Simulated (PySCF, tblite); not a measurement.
# C3H7N: protonation, NMR shifts

Aim: compute the protonation, NMR shifts of C3H7N (`C1CNC1`).

Programs: tblite 0.8.0 and PySCF 2.14.0, with routines of our own; each step states its level. All values are computed. Atoms count from 0.

## 1. The system as given

11 atoms, charge 0, multiplicity 1; geometry from: start built from the parent or by distance geometry.

## 2. Geometry optimisation with GFN2-xTB

The job: settings as JSON, then the geometry in Å.

```
{"job": {"kind": "relax", "xc": "GFN2-xTB", "basis": "xTB"}, "charge": 0, "multiplicity": 1}
C     -0.057800     0.865300    -0.052000
C      1.001300    -0.185900    -0.179200
N      0.082000    -1.020600     0.605400
C     -0.955300    -0.347000    -0.247200
H     -0.128300     1.278100     1.000200
H     -0.106800     1.594900    -0.872200
H      1.077200    -0.603700    -1.184400
H      1.963300     0.046600     0.361000
H     -0.006900    -0.594800     1.563400
H     -1.960700    -0.307400     0.228800
H     -0.897300    -0.720200    -1.275800
```

Started as:

```sh
> OMP_NUM_THREADS=1 python redox_run.py task.json out
```

One launch serves the whole session: the jobs run in the order shown.

Standard output:

```text
step      E/eV     max force
  0    -349.32390    3.184
  1    -349.61986    1.324
  2    -349.76506    1.050
  3    -349.91007    0.756
  4    -349.94475    0.706
  5    -350.00683    0.684
  6    -350.05418    0.593
  7    -350.09327    0.549
  8    -350.11645    0.501
  9    -350.14551    0.485
 10    -350.18105    0.650
 11    -350.22553    0.689
 12    -350.27177    0.519
 13    -350.30496    0.307
 14    -350.32369    0.315
 15    -350.33794    0.289
 16    -350.34884    0.258
 17    -350.35694    0.255
 18    -350.36418    0.256
 19    -350.35646    0.784
 20    -350.37495    0.241
 21    -350.37872    0.200
 22    -350.38719    0.191
 23    -350.39003    0.185
 24    -350.39887    0.221
 25    -350.40670    0.184
 26    -350.40743    0.310
 27    -350.41287    0.120
 28    -350.41460    0.094
 29    -350.41669    0.112
 30    -350.41779    0.128
 31    -350.42037    0.144
 32    -350.42164    0.069
 33    -350.42216    0.047
 34    -350.42229    0.041
 35    -350.42240    0.029
 36    -350.42251    0.012
 37    -350.42253    0.015
 38    -350.42256    0.012
 39    -350.42257    0.011
 40    -350.42258    0.006
```

The steps of the relaxation: (not every step is listed)

| step | energy from step 0 (eV) | largest force (eV/Å) |
| --- | --- | --- |
| 0 | 0.0000 | 3.1843 |
| 1 | -0.2960 | 1.3235 |
| 2 | -0.4412 | 1.0504 |
| 3 | -0.5862 | 0.7563 |
| 4 | -0.6209 | 0.7063 |
| 5 | -0.6829 | 0.6843 |
| 6 | -0.7303 | 0.5926 |
| 7 | -0.7694 | 0.5494 |
| 8 | -0.7926 | 0.5010 |
| 10 | -0.8572 | 0.6495 |
| 12 | -0.9479 | 0.5195 |
| 14 | -0.9998 | 0.3152 |
| 16 | -1.0249 | 0.2585 |
| 18 | -1.0403 | 0.2562 |
| 20 | -1.0511 | 0.2410 |
| 22 | -1.0633 | 0.1910 |
| 24 | -1.0750 | 0.2210 |
| 26 | -1.0835 | 0.3102 |
| 28 | -1.0907 | 0.0943 |
| 30 | -1.0939 | 0.1285 |
| 32 | -1.0977 | 0.0695 |
| 34 | -1.0984 | 0.0406 |
| 35 | -1.0985 | 0.0292 |
| 36 | -1.0986 | 0.0122 |
| 37 | -1.0986 | 0.0151 |
| 38 | -1.0987 | 0.0116 |
| 39 | -1.0987 | 0.0107 |
| 40 | -1.0987 | 0.0062 |

Close pairs (by a distance rule), those that changed most:

| bond | before (Å) | after (Å) | change (Å) |
| --- | --- | --- | --- |
| C0–H4 | 1.132 | 1.087 | -0.046 |
| N2–H8 | 1.052 | 1.013 | -0.039 |
| N2–C3 | 1.502 | 1.465 | -0.037 |
| C0–C1 | 1.498 | 1.534 | +0.037 |
| C1–H7 | 1.128 | 1.096 | -0.031 |
| C3–H9 | 1.113 | 1.096 | -0.017 |
| C0–C3 | 1.521 | 1.534 | +0.013 |
| C0–H5 | 1.099 | 1.086 | -0.013 |

The next job starts from the end point, and lists it.

## 3. Infrared spectrum with GFN2-xTB

The job: settings as JSON, then the geometry in Å.

```
{"job": {"kind": "ir", "xc": "GFN2-xTB", "basis": "xTB"}, "charge": 0, "multiplicity": 1}
C     -0.062788     0.903641    -0.354826
C      1.058672    -0.058344     0.058549
N      0.096253    -1.163160     0.042061
C     -1.034362    -0.232314    -0.008659
H     -0.156527     1.812944     0.233084
H     -0.050084     1.150351    -1.412321
H      1.872445    -0.200565    -0.655761
H      1.483510     0.172517     1.042482
H      0.124191    -1.797446     0.831862
H     -1.554192    -0.078893     0.944257
H     -1.766269    -0.503391    -0.772656
```

Standard output:

```text
mode    cm-1     km/mol
  1     158.9      3.23
  2     687.3     48.07
  3     778.0     14.89
  4     837.7      0.00
  5     892.5     26.84
  6    1009.5      0.05
  7    1028.5      0.18
  8    1060.4      3.36
  9    1097.6     16.94
 10    1108.0     10.06
 11    1140.5     13.37
 12    1170.5      0.67
 13    1176.8      1.51
 14    1239.4      3.25
 15    1247.7      4.32
 16    1283.9      3.58
 17    1311.7     20.74
 18    1465.8      0.29
 19    1484.2      7.17
 20    1496.1      0.97
 21    2890.8     36.33
 22    2893.4    121.29
 23    2959.1     11.43
 24    2961.3    106.23
 25    3022.4     53.52
 26    3038.0     36.63
 27    3384.6     22.17
ZPE 256.148  H(298)-E 269.285  G(298)-E 187.505 kJ/mol  S 274.29 J/(mol K)
```

Which atoms move in the most intense modes:

| cm⁻¹ | km/mol | atoms |
| --- | --- | --- |
| 687 | 48.1 | N2 29 %, H8 23 % |
| 892 | 26.8 | H8 28 %, C1 16 %, C3 16 %, C0 15 % |
| 2891 | 36.3 | H7 50 %, H9 39 % |
| 2893 | 121.3 | H9 49 %, H7 38 % |
| 2961 | 106.2 | H6 58 %, H10 31 % |
| 3022 | 53.5 | H4 91 % |
| 3038 | 36.6 | H5 91 % |
| 3385 | 22.2 | H8 93 % |

## 4. Geometry optimisation at PBE0-D3(BJ)/def2-SVP

The job, as its differences from that of step 3:

```diff
@@ -1,2 +1,2 @@
-{"job": {"kind": "ir", "xc": "GFN2-xTB", "basis": "xTB"}, "charge": 0, "multiplicity": 1}
+{"job": {"xc": "PBE0", "basis": "def2-SVP", "d3": "d3bj", "grid": 1, "kind": "geom"}, "charge": 0, "multiplicity": 1}
 C     -0.062788     0.903641    -0.354826
```

Standard output:

```text
step   0  E = -172.91150802  max force = 0.008168
step   1  E = -172.91267119  max force = 0.001986
step   2  E = -172.91276336  max force = 0.000585
step   3  E = -172.91277360  max force = 0.000195
optimisation converged
```

Wall time 9.1 s (1 thread of Arm Neoverse V1, shared host).

Step by step:

| step | energy from step 0 (eV) | largest force component (eV/Å) |
| --- | --- | --- |
| 0 | 0.0000 | 0.4200 |
| 1 | -0.0317 | 0.1021 |
| 2 | -0.0342 | 0.0301 |
| 3 | -0.0344 | 0.0100 |

Distances of close pairs at the start and the end, largest changes first:

| bond | before (Å) | after (Å) | change (Å) |
| --- | --- | --- | --- |
| C0–H5 | 1.086 | 1.099 | +0.013 |
| C3–H9 | 1.096 | 1.109 | +0.013 |
| C1–H7 | 1.096 | 1.109 | +0.013 |
| C1–H6 | 1.092 | 1.104 | +0.012 |
| C0–H4 | 1.087 | 1.098 | +0.012 |
| C3–H10 | 1.092 | 1.104 | +0.012 |
| C0–C1 | 1.534 | 1.539 | +0.004 |
| C0–C3 | 1.534 | 1.539 | +0.004 |

The next job starts from the end point, and lists it.

| at the end point | value |
| --- | --- |
| point group (found at 0.08 Å tolerance) | Cs |
| rotational constants (GHz, main isotopes) | 11.586, 11.536, 6.691 |
| dipole moment (D) | 1.16 |

## 5. Harmonic vibrations (C₃H₇N): PBE0-D3(BJ)/def2-SVP

The job: settings as JSON, then the geometry in Å.

```
{"job": {"xc": "PBE0", "basis": "def2-SVP", "d3": "d3bj", "grid": 2, "kind": "hessian"}, "charge": 0, "multiplicity": 1}
C     -0.061553     0.904133    -0.371421
C      1.052104    -0.058297     0.076626
N      0.097321    -1.161097    -0.042997
C     -1.029511    -0.228854     0.011587
H     -0.156666     1.860895     0.159803
H     -0.042713     1.089076    -1.454700
H      1.949891    -0.140100    -0.560226
H      1.384310     0.155919     1.112899
H      0.134106    -1.882755     0.672467
H     -1.455917    -0.076984     1.024103
H     -1.860619    -0.452620    -0.679421
```

Standard output:

```text
coarse grid: 8664 points
cycle   1  E = -172.8667252717  dE =  3.744e-01  |g| = 2.972e-01  |ddm| = 3.242e+00
cycle   2  E = -172.8610251941  dE =  5.700e-03  |g| = 3.505e-01  |ddm| = 7.515e-01
cycle   3  E = -172.8900470522  dE = -2.902e-02  |g| = 3.749e-02  |ddm| = 4.017e-01
cycle   4  E = -172.8902997495  dE = -2.527e-04  |g| = 1.291e-02  |ddm| = 4.091e-02
cycle   5  E = -172.8903328820  dE = -3.313e-05  |g| = 5.029e-03  |ddm| = 1.663e-02
cycle   6  E = -172.8903385631  dE = -5.681e-06  |g| = 3.785e-04  |ddm| = 5.063e-03
final grid: 82224 points
cycle   7  E = -172.9127700935  dE = -1.602e-05  |g| = 6.971e-03  |ddm| = 2.515e-02
cycle   8  E = -172.9127642828  dE =  5.811e-06  |g| = 8.589e-03  |ddm| = 1.612e-02
cycle   9  E = -172.9127827652  dE = -1.848e-05  |g| = 3.677e-04  |ddm| = 8.792e-03
cycle  10  E = -172.9127827893  dE = -2.406e-08  |g| = 1.677e-04  |ddm| = 4.430e-04
cycle  11  E = -172.9127827951  dE = -5.864e-09  |g| = 1.944e-05  |ddm| = 1.644e-04
cycle  12  E = -172.9127827952  dE = -8.890e-11  |g| = 1.508e-06  |ddm| = 3.281e-05
converged SCF energy = -172.9127827952

mode    cm-1
  1     214.9
  2     638.6
  3     749.6
  4     844.1
  5     931.5
  6     958.4
  7     980.3
  8    1067.4
  9    1092.7
 10    1134.6
 11    1163.0
 12    1197.4
 13    1209.8
 14    1267.3
 15    1276.6
 16    1364.5
 17    1393.6
 18    1457.9
 19    1489.4
 20    1522.6
 21    2993.8
 22    3000.7
 23    3080.2
 24    3081.0
 25    3105.9
 26    3173.6
 27    3576.3
ZPE 262.973  H(298)-E 275.920  G(298)-E 194.728 kJ/mol  S 272.32 J/(mol K)
```

Run time: 94 s. Hardware: 1 thread of Arm Neoverse V1, shared host; peak memory 1.4 GiB.

Zero-point energy 262.97 kJ/mol (xTB gave 256.15).

## 6. Single point (C3H7N): wB97X-D3(BJ)/def2-TZVP

Geometry: PBE0-D3(BJ)/def2-SVP.

The job, as its differences from that of step 5:

```diff
@@ -1,2 +1,2 @@
-{"job": {"xc": "PBE0", "basis": "def2-SVP", "d3": "d3bj", "grid": 2, "kind": "hessian"}, "charge": 0, "multiplicity": 1}
+{"job": {"kind": "sp", "xc": "wB97X", "basis": "def2-TZVP", "d3": "d3bj", "grid": 2}, "charge": 0, "multiplicity": 1}
 C     -0.061553     0.904133    -0.371421
```

Standard output:

```text
coarse grid: 8664 points
cycle   1  E = -173.3839923964  dE =  5.932e-01  |g| = 2.751e-01  |ddm| = 2.239e+00
cycle   2  E = -173.3956334539  dE = -1.164e-02  |g| = 2.011e-01  |ddm| = 3.498e-01
cycle   3  E = -173.4030379089  dE = -7.404e-03  |g| = 4.129e-02  |ddm| = 1.477e-01
cycle   4  E = -173.4034059143  dE = -3.680e-04  |g| = 8.585e-03  |ddm| = 4.887e-02
cycle   5  E = -173.4034262574  dE = -2.034e-05  |g| = 2.848e-03  |ddm| = 1.653e-02
cycle   6  E = -173.4034286604  dE = -2.403e-06  |g| = 6.987e-04  |ddm| = 6.040e-03
final grid: 82224 points
cycle   7  E = -173.3901184477  dE = -3.670e-05  |g| = 2.509e-03  |ddm| = 2.946e-02
cycle   8  E = -173.3901194125  dE = -9.648e-07  |g| = 1.715e-03  |ddm| = 3.942e-03
cycle   9  E = -173.3901200767  dE = -6.642e-07  |g| = 2.405e-04  |ddm| = 1.384e-03
cycle  10  E = -173.3901201009  dE = -2.426e-08  |g| = 5.147e-05  |ddm| = 5.325e-04
cycle  11  E = -173.3901201027  dE = -1.766e-09  |g| = 2.365e-05  |ddm| = 1.713e-04
converged SCF energy = -173.3901201027
```

Run time: 8.9 s. Hardware: 1 thread of Arm Neoverse V1, shared host; peak memory 0.61 GiB.

Orbitals, density, ELF and potential are computed afterwards from the orbital file.

Frontier orbitals at wB97X/def2-TZVP, with the share of their density that lies nearest to each atom:

| orbital | energy (eV) | lies on |
| --- | --- | --- |
| HOMO | -8.95 | N2 60 %; H7, H8, H9 about 7 % each |
| LUMO | 3.08 | H8 30 %; H7, H9 about 18 % each; H4 9 % |

ELF in a plane through or near 4 of the atoms.

Values, 10 rows by 14 columns:
```
0.00 0.00 0.00 0.00 0.00 0.00 0.00 0.00 0.00 0.00 0.00 0.00 0.00 0.00
0.00 0.00 0.00 0.00 0.00 0.00 0.01 0.02 0.00 0.00 0.00 0.00 0.00 0.00
0.00 0.00 0.00 0.00 0.00 0.07 0.87 0.93 0.44 0.00 0.00 0.00 0.00 0.00
0.00 0.00 0.00 0.01 0.02 0.08 0.83 0.95 0.28 0.03 0.01 0.00 0.00 0.00
0.00 0.00 0.04 0.34 0.57 0.40 0.82 0.69 0.63 0.53 0.47 0.13 0.01 0.00
0.00 0.00 0.11 0.62 0.73 0.18 0.82 0.58 0.38 0.51 0.70 0.34 0.01 0.00
0.00 0.00 0.00 0.03 0.04 0.32 0.36 0.15 0.48 0.14 0.03 0.01 0.00 0.00
0.00 0.00 0.00 0.00 0.00 0.06 0.38 0.47 0.16 0.02 0.00 0.00 0.00 0.00
0.00 0.00 0.00 0.00 0.00 0.00 0.01 0.02 0.00 0.00 0.00 0.00 0.00 0.00
0.00 0.00 0.00 0.00 0.00 0.00 0.00 0.00 0.00 0.00 0.00 0.00 0.00 0.00
```
The map spans 9.0 Å across and 9.2 Å up, centred on the molecule. Atoms in the plane (x, y in Å): C0 (0.0, -1.0), C1 (-1.0, 0.2), C3 (1.0, 0.2), H8 (0.0, 2.0).

On the surface of density 0.002 e/bohr³ the electrostatic potential runs from -1.70 V near N2 to 1.26 V near H8.

## 7. Optimising the geometry with GFN2-xTB

This step treats C₃H₈N+, `C1C[NH2+]C1`.

The job: settings as JSON, then the geometry in Å.

```
{"job": {"kind": "relax", "xc": "GFN2-xTB", "basis": "xTB"}, "charge": 1, "multiplicity": 1}
C     -0.045300     0.898000    -0.376700
C      1.041400    -0.049600     0.053600
N      0.114800    -1.168700    -0.039800
C     -1.032000    -0.214200    -0.009000
H     -0.159900     1.857100     0.171100
H     -0.053700     1.087400    -1.463500
H      1.950300    -0.134300    -0.571200
H      1.395800     0.164900     1.117900
H      0.143100    -1.889600     0.671200
H     -1.465300    -0.079700     1.029400
H     -1.867500    -0.456600    -0.686300
H     -0.824800    -1.655000    -0.140600
```

Standard output:

```text
step      E/eV     max force
  0    -349.75743    2.887
  1    -350.12096    2.635
  2    -350.53168    2.825
  3    -351.10574    3.204
  4    -351.43700    2.557
  5    -351.90161    2.244
  6    -352.19951    1.835
  7    -352.42611    2.029
  8    -352.65785    1.242
  9    -352.74397    0.803
 10    -352.77629    2.016
 11    -352.82197    0.539
 12    -352.84756    0.359
 13    -352.87351    0.371
 14    -352.88057    0.250
 15    -352.88858    0.194
 16    -352.89192    0.147
 17    -352.89439    0.139
 18    -352.89549    0.088
 19    -352.89613    0.072
 20    -352.89654    0.065
 21    -352.89689    0.058
 22    -352.89714    0.037
 23    -352.89728    0.027
 24    -352.89738    0.023
 25    -352.89746    0.029
 26    -352.89753    0.022
 27    -352.89760    0.023
 28    -352.89766    0.019
 29    -352.89773    0.021
 30    -352.89779    0.021
 31    -352.89787    0.023
 32    -352.89797    0.031
 33    -352.89814    0.042
 34    -352.89843    0.060
 35    -352.89884    0.060
 36    -352.89928    0.046
 37    -352.89961    0.049
 38    -352.89986    0.046
 39    -352.90013    0.052
 40    -352.90043    0.045
 41    -352.90066    0.042
 42    -352.90081    0.029
 43    -352.90089    0.023
 44    -352.90094    0.016
 45    -352.90097    0.012
 46    -352.90099    0.009
```

Step by step: (not every step is listed)

| step | energy from step 0 (eV) | largest force (eV/Å) |
| --- | --- | --- |
| 0 | 0.0000 | 2.8875 |
| 1 | -0.3635 | 2.6354 |
| 2 | -0.7742 | 2.8245 |
| 3 | -1.3483 | 3.2042 |
| 4 | -1.6796 | 2.5572 |
| 5 | -2.1442 | 2.2445 |
| 6 | -2.4421 | 1.8349 |
| 7 | -2.6687 | 2.0286 |
| 8 | -2.9004 | 1.2423 |
| 11 | -3.0645 | 0.5389 |
| 14 | -3.1231 | 0.2504 |
| 17 | -3.1370 | 0.1395 |
| 20 | -3.1391 | 0.0654 |
| 23 | -3.1399 | 0.0271 |
| 26 | -3.1401 | 0.0225 |
| 29 | -3.1403 | 0.0208 |
| 32 | -3.1405 | 0.0305 |
| 35 | -3.1414 | 0.0603 |
| 38 | -3.1424 | 0.0459 |
| 41 | -3.1432 | 0.0420 |
| 42 | -3.1434 | 0.0286 |
| 43 | -3.1435 | 0.0229 |
| 44 | -3.1435 | 0.0165 |
| 45 | -3.1435 | 0.0117 |
| 46 | -3.1436 | 0.0092 |

Distances of close pairs at the start and the end, largest changes first:

| bond | before (Å) | after (Å) | change (Å) |
| --- | --- | --- | --- |
| C1–H7 | 1.142 | 1.089 | -0.054 |
| C3–H9 | 1.133 | 1.089 | -0.045 |
| C1–N2 | 1.456 | 1.497 | +0.041 |
| N2–H11 | 1.063 | 1.024 | -0.038 |
| C0–C1 | 1.505 | 1.533 | +0.028 |
| C0–H4 | 1.110 | 1.085 | -0.026 |
| C1–H6 | 1.106 | 1.088 | -0.018 |
| C0–H5 | 1.103 | 1.086 | -0.017 |

The next job starts from the end point, and lists it.

## 8. Harmonic vibrations with GFN2-xTB

The job: settings as JSON, then the geometry in Å.

```
{"job": {"kind": "ir", "xc": "GFN2-xTB", "basis": "xTB"}, "charge": 1, "multiplicity": 1}
C     -0.090140     0.917659    -0.330377
C      0.994151    -0.112060     0.006344
N     -0.047577    -1.175349     0.164094
C     -1.125171    -0.140830     0.067150
H     -0.084857     1.819529     0.272620
H     -0.124388     1.195728    -1.379586
H      1.721431    -0.327719    -0.773498
H      1.515537     0.080357     0.942332
H     -0.014888    -1.712125     1.035918
H     -1.596797     0.036945     1.031951
H     -1.889810    -0.377793    -0.669676
H     -0.060641    -1.844721    -0.611104
```

Standard output:

```text
mode    cm-1     km/mol
  1      81.6      3.17
  2     716.4     18.92
  3     795.3      2.67
  4     803.8      0.39
  5     826.4     22.87
  6     974.4      0.03
  7     982.4     15.23
  8     997.7      0.90
  9    1044.8      6.32
 10    1081.0      0.64
 11    1138.6      0.97
 12    1146.4      1.01
 13    1178.0      3.44
 14    1186.4     11.24
 15    1225.0     80.42
 16    1244.4     53.05
 17    1262.3      3.45
 18    1266.2      4.29
 19    1437.0      9.90
 20    1441.8     18.05
 21    1458.5     75.00
 22    1480.9     11.29
 23    3034.7      0.17
 24    3036.8      0.06
 25    3041.0      0.22
 26    3044.1      0.89
 27    3063.8      0.35
 28    3075.7      0.20
 29    3262.1     55.36
 30    3264.0     41.01
ZPE 290.642  H(298)-E 304.331  G(298)-E 221.104 kJ/mol  S 279.14 J/(mol K)
```

The strongest bands and the atoms that carry them (share of the mass-weighted mode):

| cm⁻¹ | km/mol | atoms |
| --- | --- | --- |
| 716 | 18.9 | N2 18 %, C1 13 %, C3 13 %, C0 12 % |
| 826 | 22.9 | H8 15 %, N2 13 %, H6 11 %, H10 11 % |
| 1225 | 80.4 | H11 30 %, N2 25 %, H8 21 % |
| 1244 | 53.0 | H5 21 %, C0 20 %, H4 15 % |
| 1442 | 18.1 | H6 23 %, H10 23 %, H7 23 %, H9 22 % |
| 1458 | 75.0 | H4 24 %, H5 24 %, H8 20 %, H11 19 % |
| 3262 | 55.4 | H8 79 %, H11 13 % |
| 3264 | 41.0 | H11 81 %, H8 14 % |

## 9. Geometry optimisation at PBE0-D3(BJ)/def2-SVP

This step treats C₃H₈N+, `C1C[NH2+]C1`.

The job, as its differences from that of step 8:

```diff
@@ -1,2 +1,2 @@
-{"job": {"kind": "ir", "xc": "GFN2-xTB", "basis": "xTB"}, "charge": 1, "multiplicity": 1}
+{"job": {"xc": "PBE0", "basis": "def2-SVP", "d3": "d3bj", "grid": 1, "kind": "geom"}, "charge": 1, "multiplicity": 1}
 C     -0.090140     0.917659    -0.330377
```

Standard output:

```text
step   0  E = -173.28551649  max force = 0.013856
step   1  E = -173.28688321  max force = 0.002133
step   2  E = -173.28691846  max force = 0.000160
step   3  E = -173.28693601  max force = 0.000326
step   4  E = -173.28697298  max force = 0.000673
step   5  E = -173.28696989  max force = 0.000251
step   6  E = -173.28697206  max force = 0.000271
optimisation converged
```

Run time: 18 s. Hardware: 1 thread of Arm Neoverse V1, shared host.

Relaxation path:

| step | energy from step 0 (eV) | largest force component (eV/Å) |
| --- | --- | --- |
| 0 | 0.0000 | 0.7125 |
| 1 | -0.0372 | 0.1097 |
| 2 | -0.0381 | 0.0082 |
| 3 | -0.0386 | 0.0168 |
| 4 | -0.0396 | 0.0346 |
| 5 | -0.0395 | 0.0129 |
| 6 | -0.0396 | 0.0139 |

Distances of close pairs at the start and the end, largest changes first:

| bond | before (Å) | after (Å) | change (Å) |
| --- | --- | --- | --- |
| C1–N2 | 1.497 | 1.518 | +0.021 |
| N2–C3 | 1.497 | 1.518 | +0.021 |
| C0–H5 | 1.086 | 1.098 | +0.012 |
| C0–H4 | 1.085 | 1.096 | +0.012 |
| C1–H6 | 1.088 | 1.097 | +0.009 |
| C3–H10 | 1.088 | 1.097 | +0.009 |
| C3–H9 | 1.089 | 1.098 | +0.009 |
| C1–H7 | 1.089 | 1.098 | +0.009 |

The final coordinates are the input of the step that follows.

| at the end point | value |
| --- | --- |
| point group (found at 0.08 Å tolerance) | Cs |
| rotational constants (GHz, main isotopes) | 11.107, 10.427, 6.262 |

## 10. Harmonic vibrations (C3H8N+): PBE0-D3(BJ)/def2-SVP

The job: settings as JSON, then the geometry in Å.

```
{"job": {"xc": "PBE0", "basis": "def2-SVP", "d3": "d3bj", "grid": 2, "kind": "hessian"}, "charge": 1, "multiplicity": 1}
C     -0.095086     0.923807    -0.343217
C      1.002230    -0.090496     0.004408
N     -0.046342    -1.180887     0.132267
C     -1.130227    -0.118568     0.098936
H     -0.082307     1.861235     0.225425
H     -0.145547     1.159949    -1.414326
H      1.763381    -0.328922    -0.748855
H      1.481672     0.064156     0.979493
H     -0.001274    -1.772199     0.970399
H     -1.525565     0.024642     1.112732
H     -1.948398    -0.377902    -0.584373
H     -0.074125    -1.808313    -0.679477
```

Standard output:

```text
coarse grid: 9280 points
cycle   1  E = -173.2415609315  dE =  6.160e-01  |g| = 2.864e-01  |ddm| = 3.268e+00
cycle   2  E = -173.2401125437  dE =  1.448e-03  |g| = 3.369e-01  |ddm| = 7.198e-01
cycle   3  E = -173.2652103532  dE = -2.510e-02  |g| = 3.729e-02  |ddm| = 2.735e-01
cycle   4  E = -173.2654541690  dE = -2.438e-04  |g| = 1.394e-02  |ddm| = 3.944e-02
cycle   5  E = -173.2654948760  dE = -4.071e-05  |g| = 4.250e-03  |ddm| = 1.470e-02
cycle   6  E = -173.2654992764  dE = -4.400e-06  |g| = 2.346e-04  |ddm| = 3.983e-03
final grid: 87592 points
cycle   7  E = -173.2868992703  dE = -2.439e-05  |g| = 6.780e-03  |ddm| = 2.225e-02
cycle   8  E = -173.2868963316  dE =  2.939e-06  |g| = 7.742e-03  |ddm| = 1.305e-02
cycle   9  E = -173.2869112376  dE = -1.491e-05  |g| = 3.444e-04  |ddm| = 6.878e-03
cycle  10  E = -173.2869112588  dE = -2.125e-08  |g| = 1.527e-04  |ddm| = 4.085e-04
cycle  11  E = -173.2869112635  dE = -4.658e-09  |g| = 2.945e-05  |ddm| = 1.214e-04
cycle  12  E = -173.2869112637  dE = -1.871e-10  |g| = 1.191e-06  |ddm| = 2.643e-05
cycle  13  E = -173.2869112637  dE = -3.979e-13  |g| = 3.803e-07  |ddm| = 1.532e-06
converged SCF energy = -173.2869112637

mode    cm-1
  1     112.4
  2     705.5
  3     778.4
  4     787.7
  5     866.6
  6     912.0
  7     936.8
  8     999.0
  9    1036.1
 10    1040.3
 11    1175.8
 12    1217.4
 13    1272.4
 14    1284.0
 15    1290.1
 16    1313.7
 17    1332.3
 18    1356.3
 19    1464.5
 20    1465.9
 21    1490.4
 22    1620.1
 23    3132.9
 24    3133.5
 25    3136.0
 26    3203.2
 27    3215.5
 28    3218.0
 29    3466.3
 30    3532.9
ZPE 302.032  H(298)-E 315.539  G(298)-E 232.616 kJ/mol  S 278.12 J/(mol K)
```

Run time: 2.3 min. Hardware: 1 thread of Arm Neoverse V1, shared host; peak memory 1.5 GiB.

Zero-point energy 302.03 kJ/mol (xTB gave 290.64).

[end of part 1 of 2]
